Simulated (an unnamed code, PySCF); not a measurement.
Noncovalent pair: H2O (SMILES O) (first 3 atoms) with CH5N (SMILES CN); geometry from B3LYP-D3(BJ)/def2-TZVP.
(charge 0, multiplicity 1):
```xyz
10

O      0.03630     0.48707     0.46076
H     -0.30128     0.52749     1.38020
H     -0.52080    -0.15249     0.00807
C      0.35124    -0.38331     3.82320
N     -0.58358     0.60384     3.27167
H      1.33492    -0.22346     3.38230
H      0.02441    -1.38298     3.53589
H      0.44810    -0.35284     4.91432
H     -0.30368     1.54518     3.52204
H     -1.51804     0.46519     3.63742
```

Monomers are frozen at their geometry in the pair; levels with a basis set take the counterpoise correction. Rows marked so take none.

Cores are frozen in the correlated methods. CBS: X⁻³ extrapolation of the correlation energy, Hartree–Fock from the larger set. Rows in 6-31G* carry no dispersion term and start afresh at each structure (6-31G* with six Cartesian d functions).

Run with the unnamed code (Gaussian orbitals); PySCF for 6-31G* rows, the dispersion terms. Values without a source in brackets are computed.

Q: What interaction energy does BHLYP-D3(BJ)/def2-TZVPPD give?

A: -7.8 kcal/mol

Q: Give the interaction energy at the level HF/6-31G* (no counterpoise).

A: -6.6 kcal/mol

Q: What is the computed interaction energy (MP2/CBS(aug-cc-pVDZ, aug-cc-pVTZ) + ΔCCSD(T)/aug-cc-pVDZ)?

A: -7.2 kcal/mol

The unnamed code is an electronic-structure program.
